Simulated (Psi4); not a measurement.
# CH2BF (SMILES B[C]F): UB2PLYP/cc-pVQZ (density fitting, density fitting for correlation, sweep point 6), part 2 of 2

Psi4 1.11. The steps go on from the part before.

## Step 3: The doublet cation

job.inp

```
memory 1.6 GB

molecule {
  1 2
  B     -0.505570    -0.250120    -0.120900
  C      0.899880     0.179790    -0.245440
  F      1.716060     0.896670     0.490070
  H     -0.994750    -0.904870    -0.953460
  H     -1.115610     0.078530     0.829720
  symmetry c1
}

set {
  basis                cc-pVQZ
  reference            uks
  puream               true
  scf_type             df
  dft_radial_points    99
  dft_spherical_points 590
  num_frozen_docc      0
  maxiter              150
}

energy("b2plyp")
```

The run is started by

```
psi4 -i job.inp -o job.out -n 1
```

job.out:

```text
Psi4 1.11 release

   => Loading Basis Set <=

    Name: CC-PVQZ
    Role: ORBITAL
    Keyword: BASIS

         ---------------------------------------------------------
                                   SCF
                              UKS Reference
                        1 Threads,   1525 MiB Core
         ---------------------------------------------------------

  ==> Geometry <==

    Molecular point group: c1
    Full point group: C1

    Geometry (in Angstrom), charge = 1, multiplicity = 2:

       Center              X                  Y                   Z               Mass
    ------------   -----------------  -----------------  -----------------  -----------------
         B           -1.316687387031    -0.604620998356    -0.232421117607    11.009305360000
         C            0.088762612969    -0.174710998356    -0.356961117607    12.000000000000
         F            0.904942612969     0.542169001644     0.378548882393    18.998403162730
         H           -1.805867387031    -1.259370998356    -1.064981117607     1.007825032230
         H           -1.926727387031    -0.275970998356     0.718198882393     1.007825032230

  Running in c1 symmetry.

  Rotational constants: A =      3.73837  B =      0.30419  C =      0.28130 [cm^-1]
  Rotational constants: A = 112073.49489  B =   9119.46521  C =   8433.24974 [MHz]
  Nuclear repulsion =   52.288590755572180

  Charge       = 1
  Multiplicity = 2
  Electrons    = 21
  Nalpha       = 11
  Nbeta        = 10

  ==> Algorithm <==

  SCF Algorithm Type is DF.
  DIIS enabled.
  MOM disabled.
  Fractional occupation disabled.
  Guess Type is SAD.
  Energy threshold   = 1.00e-06
  Density threshold  = 1.00e-06
  Integral threshold = 1.00e-12

  ==> Primary Basis <==

  Basis Set: CC-PVQZ
    Blend: CC-PVQZ
    Number of shells: 65
    Number of basis functions: 225
    Number of Cartesian functions: 280
    Spherical Harmonics?: true
    Max angular momentum: 4

  ==> DFT Potential <==

   => LibXC <=

    Version 7.1.2

   => Composite Functional: B2PLYP <=

    B2PLYP Double Hybrid Exchange-Correlation Functional

    Deriv               =              1
    GGA                 =           TRUE
    Meta                =          FALSE

    Exchange Hybrid     =           TRUE
    MP2 Hybrid          =           TRUE

   => Exchange Functionals <=

    0.4700     XC_GGA_X_B88

   => Exact (HF) Exchange <=

    0.5300               HF

   => Correlation Functionals <=

    0.7300     XC_GGA_C_LYP

   => MP2 Correlation <=

    0.2700       MP2

   => LibXC Density Thresholds  <==

    XC_GGA_C_LYP:  1.00E-14
    XC_GGA_X_B88:  1.00E-15

   => Molecular Quadrature <=

    Radial Scheme          =       TREUTLER
    Pruning Scheme         =           NONE
    Nuclear Scheme         =       TREUTLER

    Blocking Scheme        =         OCTREE
    BS radius alpha        =              1
    Pruning alpha          =              1
    Radial Points          =             99
    Spherical Points       =            590
    Total Points           =         282183
    Total Blocks           =           2104
    Max Points             =            256
    Max Functions          =            224
    Weights Tolerance      =       1.00E-15

   => Loading Basis Set <=

    Name: (CC-PVQZ AUX)
    Role: JKFIT
    Keyword: DF_BASIS_SCF

  ==> Integral Setup <==

  DFHelper Memory: AOs need 0.167 GiB; user supplied 0.167 GiB.
  SCF_SUBTYPE=INCORE selected. In-core MEM_DF algorithm will be used.
  Using in-core AOs.

  ==> MemDFJK: Density-Fitted J/K Matrices <==

    J tasked:                   Yes
    K tasked:                   Yes
    wK tasked:                   No
    Memory [MiB]:               170
    Algorithm:                 Core
    Schwarz Cutoff:           1E-12
    Mask sparsity (%):       3.5911
    Fitting Condition:        1E-10

   => Auxiliary Basis Set <=

  Basis Set: (CC-PVQZ AUX)
    Blend: CC-PVQZ-JKFIT
    Number of shells: 110
    Number of basis functions: 420
    Number of Cartesian functions: 558
    Spherical Harmonics?: true
    Max angular momentum: 5

  Cached 50.0% of DFT collocation blocks in 0.699 [GiB].

  Minimum eigenvalue in the overlap matrix is 1.5239639296E-04.
  Reciprocal condition number of the overlap matrix is 2.1984174001E-05.
    Using symmetric orthogonalization.

  ==> Pre-Iterations <==

  SCF Guess: Superposition of Atomic Densities via on-the-fly atomic UHF (no occupation information).

   -------------------------
    Irrep   Nso     Nmo
   -------------------------
     A        225     225
   -------------------------
    Total     225     225
   -------------------------

  ==> Iterations <==

                           Total Energy        Delta E     RMS |[F,P]|

   @DF-UKS iter SAD:  -162.88307368965312   -1.62883e+02   0.00000e+00
   @DF-UKS iter   1:  -163.15822968262742   -2.75156e-01   1.82156e-03 DIIS/ADIIS
   @DF-UKS iter   2:  -163.10286906789216    5.53606e-02   2.34904e-03 DIIS/ADIIS
   @DF-UKS iter   3:  -163.27748207730346   -1.74613e-01   2.65561e-04 DIIS/ADIIS
   @DF-UKS iter   4:  -163.28174967462408   -4.26760e-03   1.44451e-04 DIIS/ADIIS
   @DF-UKS iter   5:  -163.28290585310322   -1.15618e-03   1.19154e-04 DIIS/ADIIS
   @DF-UKS iter   6:  -163.28345229083837   -5.46438e-04   3.12790e-05 DIIS
   @DF-UKS iter   7:  -163.28361172394634   -1.59433e-04   1.15395e-05 DIIS
   @DF-UKS iter   8:  -163.28362882691323   -1.71030e-05   6.37811e-06 DIIS
   @DF-UKS iter   9:  -163.28363703338289   -8.20647e-06   3.53910e-06 DIIS
   @DF-UKS iter  10:  -163.28364072573993   -3.69236e-06   1.14632e-06 DIIS
   @DF-UKS iter  11:  -163.28364107336213   -3.47622e-07   6.47008e-07 DIIS
  Energy and wave function converged.

  ==> Post-Iterations <==

   Electrons on quadrature grid:
      Nalpha   =   11.0000000732 ; deviation = 7.319e-08
      Nbeta    =   10.0000000607 ; deviation = 6.069e-08
      Ntotal   =   21.0000001339 ; deviation = 1.339e-07

   @Spin Contamination Metric:   1.454849536E-02
   @S^2 Expected:                7.500000000E-01
   @S^2 Observed:                7.645484954E-01
   @S   Expected:                5.000000000E-01
   @S   Observed:                5.000000000E-01

    Orbital Energies [Eh]
    ---------------------

    Alpha Occupied:

       1A    -25.758396     2A    -11.140053     3A     -7.420144
       4A     -1.766108     5A     -1.132884     6A     -0.974466
       7A     -0.936606     8A     -0.902254     9A     -0.773739
      10A     -0.700044    11A     -0.662881

    Alpha Virtual:

      12A     -0.418002    13A     -0.227668    14A     -0.139154
      15A     -0.089843    16A     -0.057501    17A     -0.050706
      18A     -0.031519    19A     -0.021863    20A      0.016258
      21A      0.059390    22A      0.060635    23A      0.073937
      24A      0.099778    25A      0.142785    26A      0.177850
      27A      0.203399    28A      0.211515    29A      0.234585
      30A      0.249481    31A      0.338934    32A      0.340362
      33A      0.364102    34A      0.383579    35A      0.444169
      36A      0.458947    37A      0.472258    38A      0.501097
      39A      0.541606    40A      0.558293    41A      0.586382
      42A      0.617773    43A      0.636917    44A      0.649544
      45A      0.706766    46A      0.760665    47A      0.793971
      48A      0.883913    49A      0.921815    50A      0.931688
      51A      0.953173    52A      0.998610    53A      1.001396
      54A      1.011872    55A      1.031617    56A      1.059879
      57A      1.072359    58A      1.149638    59A      1.178857
      60A      1.190916    61A      1.223458    62A      1.270554
      63A      1.313778    64A      1.374042    65A      1.405869
      66A      1.432597    67A      1.503676    68A      1.514262
      69A      1.580132    70A      1.594725    71A      1.631508
      72A      1.685045    73A      1.741483    74A      1.748963
      75A      1.805841    76A      1.827590    77A      1.846389
      78A      1.946812    79A      2.035829    80A      2.081627
      81A      2.096617    82A      2.149612    83A      2.189245
      84A      2.268728    85A      2.270618    86A      2.296330
      87A      2.311728    88A      2.368835    89A      2.413161
      90A      2.432373    91A      2.476924    92A      2.504357
      93A      2.588002    94A      2.622206    95A      2.662841
      96A      2.748923    97A      2.787887    98A      2.834650
      99A      2.896659   100A      3.064623   101A      3.153344
     102A      3.236200   103A      3.251289   104A      3.300745
     105A      3.334133   106A      3.356921   107A      3.416078
     108A      3.446129   109A      3.482806   110A      3.529783
     111A      3.569099   112A      3.621386   113A      3.629771
     114A      3.637888   115A      3.770740   116A      3.796741
     117A      3.848420   118A      3.939389   119A      3.998553
     120A      3.999154   121A      4.060699   122A      4.093357
     123A      4.164421   124A      4.266763   125A      4.337819
     126A      4.352517   127A      4.402983   128A      4.424128
     129A      4.430918   130A      4.478802   131A      4.504383
     132A      4.528929   133A      4.620002   134A      4.755472
     135A      4.794038   136A      4.850534   137A      4.943231
     138A      4.995322   139A      5.011941   140A      5.108268
     141A      5.121947   142A      5.268812   143A      5.342270
     144A      5.386094   145A      5.428667   146A      5.470495
     147A      5.566539   148A      5.586090   149A      5.627776
     150A      5.679184   151A      5.679678   152A      5.760171
     153A      5.788308   154A      5.847841   155A      5.881012
     156A      5.936353   157A      5.982802   158A      5.994511
     159A      6.058382   160A      6.062635   161A      6.284575
     162A      6.347999   163A      6.485193   164A      6.513888
     165A      6.687579   166A      6.824570   167A      6.875321
     168A      6.882711   169A      7.038571   170A      7.049590
     171A      7.135834   172A      7.165655   173A      7.197237
     174A      7.274457   175A      7.358159   176A      7.526411
     177A      7.573405   178A      7.598470   179A      7.745297
     180A      7.785738   181A      7.985606   182A      8.006573
     183A      8.141911   184A      8.231471   185A      8.307797
     186A      8.385000   187A      8.526688   188A      8.535628
     189A      8.664733   190A      8.709769   191A      8.813044
     192A      9.009869   193A      9.141395   194A      9.254254
     195A      9.552173   196A      9.651247   197A      9.845813
     198A     10.876716   199A     11.267847   200A     11.267856
     201A     11.303069   202A     11.305467   203A     11.619189
     204A     11.627582   205A     11.941178   206A     12.059173
     207A     12.118777   208A     12.511436   209A     12.586325
     210A     13.542918   211A     14.477467   212A     14.479022
     213A     14.764791   214A     14.768729   215A     15.400378
     216A     15.453274   217A     15.558061   218A     15.735954
     219A     15.744019   220A     16.068644   221A     16.154383
     222A     16.711115   223A     18.018470   224A     22.098333
     225A     53.472622

    Beta Occupied:

       1A    -25.753810     2A    -11.121457     3A     -7.419381
       4A     -1.754762     5A     -1.086545     6A     -0.964025
       7A     -0.895651     8A     -0.882986     9A     -0.771178
      10A     -0.701911

    Beta Virtual:

      11A     -0.389346    12A     -0.369504    13A     -0.171650
      14A     -0.128846    15A     -0.079773    16A     -0.057895
      17A     -0.049824    18A     -0.028705    19A     -0.012286
      20A      0.019330    21A      0.070443    22A      0.072702
      23A      0.092280    24A      0.102040    25A      0.146486
      26A      0.181204    27A      0.215775    28A      0.218752
      29A      0.240573    30A      0.253943    31A      0.342136
      32A      0.353377    33A      0.368241    34A      0.383214
      35A      0.448674    36A      0.471012    37A      0.472375
      38A      0.505355    39A      0.550699    40A      0.563744
      41A      0.588702    42A      0.620213    43A      0.646011
      44A      0.654760    45A      0.710819    46A      0.767203
      47A      0.796096    48A      0.888366    49A      0.934252
      50A      0.934462    51A      0.955163    52A      1.005047
      53A      1.011170    54A      1.015907    55A      1.047187
      56A      1.078520    57A      1.108037    58A      1.155646
      59A      1.183131    60A      1.201692    61A      1.229262
      62A      1.272505    63A      1.318872    64A      1.379784
      65A      1.426225    66A      1.435414    67A      1.509518
      68A      1.535863    69A      1.590391    70A      1.601078
      71A      1.649461    72A      1.725164    73A      1.754322
      74A      1.767566    75A      1.820474    76A      1.851163
      77A      1.861224    78A      1.954101    79A      2.042267
      80A      2.090569    81A      2.111329    82A      2.157909
      83A      2.191128    84A      2.274625    85A      2.276330
      86A      2.305987    87A      2.318654    88A      2.368539
      89A      2.410648    90A      2.432815    91A      2.482061
      92A      2.503963    93A      2.592365    94A      2.633779
      95A      2.670388    96A      2.752968    97A      2.788739
      98A      2.838314    99A      2.896758   100A      3.079611
     101A      3.154242   102A      3.239202   103A      3.253613
     104A      3.309744   105A      3.343250   106A      3.364814
     107A      3.422588   108A      3.451124   109A      3.493081
     110A      3.535296   111A      3.572311   112A      3.629655
     113A      3.634820   114A      3.646815   115A      3.778468
     116A      3.798196   117A      3.852960   118A      3.946395
     119A      4.001933   120A      4.005832   121A      4.061982
     122A      4.107901   123A      4.170466   124A      4.272663
     125A      4.340637   126A      4.356037   127A      4.416840
     128A      4.436540   129A      4.438976   130A      4.481508
     131A      4.511213   132A      4.531786   133A      4.633186
     134A      4.776916   135A      4.815044   136A      4.856449
     137A      4.947396   138A      5.008856   139A      5.023409
     140A      5.124529   141A      5.153612   142A      5.282643
     143A      5.375873   144A      5.393125   145A      5.440338
     146A      5.500051   147A      5.594985   148A      5.626102
     149A      5.661384   150A      5.690644   151A      5.694425
     152A      5.808517   153A      5.824454   154A      5.865077
     155A      5.894605   156A      5.946962   157A      5.993199
     158A      6.022599   159A      6.066179   160A      6.084657
     161A      6.287200   162A      6.377098   163A      6.487572
     164A      6.515950   165A      6.691391   166A      6.826570
     167A      6.884153   168A      6.897676   169A      7.039388
     170A      7.050384   171A      7.139132   172A      7.164587
     173A      7.198518   174A      7.299869   175A      7.358960
     176A      7.528551   177A      7.573316   178A      7.604280
     179A      7.742372   180A      7.783178   181A      7.984350
     182A      8.003065   183A      8.139109   184A      8.232061
     185A      8.305608   186A      8.381654   187A      8.523970
     188A      8.538554   189A      8.662026   190A      8.709617
     191A      8.809561   192A      9.007428   193A      9.138115
     194A      9.252280   195A      9.550420   196A      9.649184
     197A      9.843005   198A     10.873050   199A     11.273517
     200A     11.273533   201A     11.306715   202A     11.309097
     203A     11.622421   204A     11.631110   205A     11.949326
     206A     12.059689   207A     12.119482   208A     12.525131
     209A     12.587281   210A     13.545280   211A     14.487670
     212A     14.489243   213A     14.771045   214A     14.775036
     215A     15.401447   216A     15.461334   217A     15.558032
     218A     15.747866   219A     15.755590   220A     16.080147
     221A     16.153769   222A     16.713845   223A     18.019351
     224A     22.114981   225A     53.476350

    Final Occupation by Irrep:
              A
    DOCC [    10 ]
    SOCC [     1 ]
    NA   [    11 ]
    NB   [    10 ]

  @DF-UKS Final Energy:  -163.28364107336213

   => Energetics <=

    Nuclear Repulsion Energy =             52.2885907555721801
    One-Electron Energy =                -320.6517038827888086
    Two-Electron Energy =                 114.7662668613150174
    DFT Exchange-Correlation Energy =      -9.6867948074605081
    Empirical Dispersion Energy =           0.0000000000000000
    VV10 Nonlocal Energy =                  0.0000000000000000
    Total Energy =                       -163.2836410733621335

  UHF NO Occupations:
  HONO-2 :    9  A 1.9991524
  HONO-1 :   10  A 1.9942459
  HONO-0 :   11  A 1.0000000
  LUNO+0 :   12  A 0.0057541
  LUNO+1 :   13  A 0.0008476
  LUNO+2 :   14  A 0.0005028
  LUNO+3 :   15  A 0.0001127

Computation Completed

Properties will be evaluated at   0.000000,   0.000000,   0.000000 [a0]

Properties computed using the SCF density matrix

 Multipole Moments:

 ------------------------------------------------------------------------------------
     Multipole            Electronic (a.u.)      Nuclear  (a.u.)        Total (a.u.)
 ------------------------------------------------------------------------------------

 L = 1.  Multiply by 2.5417464519 to convert [e a0] to [Debye]
 Dipole X            :          2.3050992           -3.0972092           -0.7921099
 Dipole Y            :          0.8182673           -1.3741937           -0.5559263
 Dipole Z            :         -0.0147877           -0.4605538           -0.4753415
 Magnitude           :                                                    1.0781659

 ------------------------------------------------------------------------------------

	total time  =         65 seconds =       1.08 minutes

   => Loading Basis Set <=

    Name: (CC-PVQZ AUX)
    Role: RIFIT
    Keyword: DF_BASIS_MP2

	 --------------------------------------------------------
	                          DF-MP2
	      2nd-Order Density-Fitted Moller-Plesset Theory
	              UMP2 Wavefunction,   1 Threads

	 --------------------------------------------------------

	 --------------------------------------------------------
	                 NBF =   225, NAUX =   506
	 --------------------------------------------------------
	   CLASS    FOCC     OCC    AOCC    AVIR     VIR    FVIR
	   ALPHA       0      11      11     214     214       0
	    BETA       0      10      10     215     215       0
	 --------------------------------------------------------

	-----------------------------------------------------------
	 ==================> DF-MP2 Energies <====================
	-----------------------------------------------------------
	 Reference Energy          =    -163.2836410733621335 [Eh]
	 Singles Energy            =      -0.0000000000000000 [Eh]
	 Same-Spin Energy          =      -0.1566792269046138 [Eh]
	 Opposite-Spin Energy      =      -0.5371669695199570 [Eh]
	 Correlation Energy        =      -0.6938461964245708 [Eh]
	 Total Energy              =    -163.9774872697867067 [Eh]
	-----------------------------------------------------------
	 ================> DF-SCS-MP2 Energies <==================
	-----------------------------------------------------------
	 SCS Same-Spin Scale       =       0.3333333333333333 [-]
	 SCS Opposite-Spin Scale   =       1.2000000000000000 [-]
	 SCS Same-Spin Energy      =      -0.0522264089682046 [Eh]
	 SCS Opposite-Spin Energy  =      -0.6446003634239484 [Eh]
	 SCS Correlation Energy    =      -0.6968267723921531 [Eh]
	 SCS Total Energy          =    -163.9804678457542764 [Eh]
	-----------------------------------------------------------

    B2PLYP Energy Summary
    ---------------------
    DFT Reference Energy                  =  -163.2836410733621335
    Scaled MP2 Correlation                =    -0.1873384730346341
    @Final double-hybrid DFT total energy =  -163.4709795463967623

	total time  =          2 seconds =       0.03 minutes

    Psi4 run time: 0:01:07.15
```

Wall time 69 s (1 thread of Intel Xeon Platinum 8259CL at 2.50GHz (Skylake/Cascade Lake), shared host); peak memory 1.1 GiB.

## Step 4: What came out

This closing draws on all 2 parts.

Level: UB2PLYP/cc-pVQZ (density fitting, density fitting for correlation, sweep point 6).

| quantity | value |
| --- | --- |
| triplet CH2BF: total energy | -163.84491 Eh |
| triplet CH2BF: HOMO energy (SCF part's orbitals) (highest over α and β) | -9.06 eV |
| triplet CH2BF: LUMO energy (SCF part's orbitals) (lowest over α and β) | -2.03 eV |
| triplet CH2BF: ⟨S²⟩ | 2.007 |
| doublet cation: total energy | -163.47098 Eh |
| doublet cation: HOMO energy (SCF part's orbitals) (highest over α and β) | -18.04 eV |
| doublet cation: LUMO energy (SCF part's orbitals) (lowest over α and β) | -11.37 eV |
| doublet cation: ⟨S²⟩ | 0.765 |
| vertical ionisation energy (to the doublet cation) | 10.175 eV |

**Reading.** The vertical ionisation energy comes to 10.18 eV (982 kJ/mol).
